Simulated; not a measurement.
## C4H8O: structure from calculated spectroscopic constants

These gas-phase data were calculated for one isomer of C4H8O at PBE-D3(BJ)/def2-SVP (harmonic, unscaled wavenumbers; equilibrium rotational constants with average atomic masses):

```
rotational constants            : 7.058, 6.954, 3.995 GHz
all wavenumbers above 1500 cm⁻¹ : 3060, 3054, 2997, 2996, 2984, 2983, 2909, 2901
```

Candidates:

(1) `CCCC=O`, a singlet
(2) `CC(C)C=O`, a singlet
(3) `C1CCOC1`, a singlet
(4) `CCC(C)=O`, a singlet

Problem. Which structure fits?

Solution. Candidate (3). No mode falls between 1680 and 1980 cm⁻¹, where the C=O stretch of (1), (2), (4) would stand.

The same quantities for all candidates:

```tsv
	rotational constants (GHz)	wavenumbers above 1500 cm⁻¹	E above the lowest, PBE-D3(BJ)/def2-SVP (kcal/mol)
(1)	14.92, 2.523, 2.249	3061, 3050, 3026, 2987, 2971, 2965, 2938, 2765, 1793	7.1
(2)	7.487, 4.03, 2.92	3082, 3069, 3067, 3056, 2982, 2969, 2920, 2753, 1795	6.5
(3)	7.058, 6.954, 3.995	3060, 3054, 2997, 2996, 2984, 2983, 2909, 2901	12.2
(4)	9.419, 3.568, 2.721	3107, 3081, 3078, 3055, 2993, 2988, 2973, 2955, 1772	0.0
```

Harmonic stretches to hydrogen usually lie a few per cent above observed fundamentals. Each candidate is one conformer. Programs: an electronic-structure code.

Time and hardware: 9 timed runs behind this (inputs of 13 atoms) took 4.2 to 52 s of wall time each (median 13 s), on 2 threads of Intel Xeon 6975P-C (Granite Rapids). Launch command: `dft run input.yaml --threads 2 --pin off --max-ram 5220MiB --events-out events.jsonl --progress --plain --runs-dir runs`. The hosts were shared, and the program was a development build.
